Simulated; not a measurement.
## Energy profile

The step: C₂H₄ClF (CC(F)Cl) → C₂H₃Cl (C=CCl) + HF; bonds formed: F1–H8; bonds broken: F1–C2, C5–H8 (atoms numbered as in the saddle structure below).

F1  (-1.224, -0.721, 1.044)
C2  (0.421, -0.522, 0.021)
Cl3  (0.303, -1.752, -1.134)
H4  (0.983, -0.803, 0.901)
C5  (0.078, 0.803, -0.273)
H6  (0.570, 1.569, 0.316)
H7  (-0.186, 1.048, -1.294)
H8  (-0.945, 0.378, 0.417)
(Å)

Electronic energies by CCSD(T) at an estimated basis limit (MP2 extrapolated from triple and quadruple zeta, plus CCSD(T) − MP2 in triple zeta), on PBE0-D4/def2-TZVP structures; C$_{2}$H$_{4}$ClF, singlet; no counterpoise correction. Program: an electronic-structure code. Basis: def2-TZVPP and def2-QZVPP. Cores are frozen in the correlated methods. Extrapolation: Hartree–Fock as exp(−7.88 √X), correlation as X^−2.97.

**Question.** Give the profile in eV, counted from the start structure. (Judge from chemistry; the value comes from the calculation.)

**Answer.** By the calculation:
```csv
point,eV
start structure,0.000
saddle,2.898
end structure,0.617
"separated: HF (F1, H8; singlet) + C$_{2}$H$_{3}$Cl (linked as [CH2][CH][Cl]; C2, Cl3, H4, C5, H6, H7; singlet)",0.754
```

T1 diagnostic: at most 0.020.

For scale, one of the runs: CCSD(T)/def2-TZVPP, 191 basis functions, launched by `dft run in.yaml --threads 2 --pin off --events-out ev --progress --plain --max-ram 4352MiB`. Time: 72 s of wall clock on 2 CPU threads of an Arm Neoverse V2; the host was shared. Peak host memory: 2.2 GiB.
